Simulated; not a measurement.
The volume per atom in a series of structures.

Cell A: N (Pa-3), 8 atoms in the cell, k-point mesh 6×6×6 on the run's own vectors.
```yaml
crystal:
  lattice:
    - [5.63819, 0.00000, 0.00000]
    - [0.00000, 5.63819, 0.00000]
    - [0.00000, 0.00000, 5.63819]
  atoms:
    - { symbol: N, position: [0.05639, 0.05639, 0.05639] }
    - { symbol: N, position: [0.94361, 0.94361, 0.94361] }
    - { symbol: N, position: [0.44361, 0.94361, 0.55639] }
    - { symbol: N, position: [0.55639, 0.05639, 0.44361] }
    - { symbol: N, position: [0.55639, 0.44361, 0.94361] }
    - { symbol: N, position: [0.44361, 0.55639, 0.05639] }
    - { symbol: N, position: [0.94361, 0.55639, 0.44361] }
    - { symbol: N, position: [0.05639, 0.44361, 0.55639] }
```

Cell B: N (P6₃/mmc), 4 atoms in the cell; this is a cell whose start was taken from, or built on, an entry of a structure database, and that this text hasn't matched to a measured one, k-point mesh 12×12×6 on the run's own vectors.
```
N
1.0
    3.81693     0.00000     0.00000
   -1.90846     3.30556     0.00000
    0.00000     0.00000     7.41046
N
4
Direct
  0.33333   0.66667   0.32436
  0.66667   0.33333   0.67564
  0.66667   0.33333   0.82436
  0.33333   0.66667   0.17564
```

Computed with an electronic-structure code (plane waves, PAW), the program's default PAW set. Each column's cells are at rest at that level. Cells are local rest points, mostly with their start's symmetry. The meshes named are those of the closing points.

Values (Å³):

```tsv
cell	PBE+D3(BJ)	r2SCAN+D4 (own geometry)
A	22.40	21.92
B	23.37	22.95
```

With PBE+D3(BJ) the value of B exceeds that of A by 0.97 Å³. With r2SCAN+D4 (own geometry) the value of B exceeds that of A by 1.03 Å³.

The program is a first-principles code.
